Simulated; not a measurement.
Born–Oppenheimer molecular dynamics of C3H7 (10 atoms, charge 0, multiplicity 2). It starts at the highest image of a converged band, a first-order saddle point between two minima.

Method: UKS PBE0-D4/def2-mTZVP.

```yaml
ensemble: NVE (velocity Verlet)
time_step: 0.5 fs
steps_asked: 200
starting_velocities_drawn_for: 100 K
seed: 6934
```

First frame:

```xyz
10
Properties=species:S:1:pos:R:3
H 0.417 -0.270 0.149
C 1.493 0.112 0.793
C -0.720 -0.608 -0.522
C -1.609 0.334 -0.739
H 2.280 -0.558 0.457
H 1.654 1.145 0.495
H 1.254 0.000 1.848
H -0.771 -1.653 -0.813
H -2.543 0.141 -1.267
H -1.455 1.356 -0.401
```

Question: What does the run give?

Answer: All steps were run.

```yaml
steps_done: 200
time_covered: 100 fs
mean_temperature_over_the_second_half: 471 K
spread_of_the_potential_energy_over_the_second_half: 1.8 meV per atom
mean_potential_energy_of_the_second_half_above_the_start: -38.4 meV per atom
```

The conserved energy stayed within 0.06 meV per atom of its start (net change 0.019 meV per atom), so the integration is sound. The system heated up, since it started high on the potential surface and ran downhill. A run of 0.1 ps of so small a system gives no equilibrium averages.

Question: What happens to the structure?

Answer: The step under study would form H1–C3 and break H1–C2. These pairs go: H1–C3 1.36 → 4.20 Å, H1–C2 1.31 → 1.05 Å. In the last frame they stand as before the step (other bonds may differ from the relaxed reactants and products). It ends as C2H3 + CH4. Pairs count as bonded within 1.25 times the sum of covalent radii (0.12 Å more for H–H). The details hang on the random start.

Question: How do temperature and energy run in time?

Answer: 
```csv
time (fs),T (K),potential energy less start (eV),conserved less start (meV/atom)
0.0,100,0.000,0.00
8.0,80,0.021,0.03
16.0,182,-0.085,-0.03
24.0,256,-0.162,-0.02
32.0,331,-0.238,0.02
40.0,443,-0.355,-0.02
48.0,457,-0.368,0.02
56.0,476,-0.390,-0.04
64.0,472,-0.385,0.02
72.0,485,-0.399,-0.01
80.0,454,-0.366,0.00
88.0,485,-0.398,-0.02
96.0,469,-0.381,-0.01
```

The run took 4.7 min on 2 threads of Arm Neoverse V2, with other jobs on the host, peak memory 0.19 GiB.
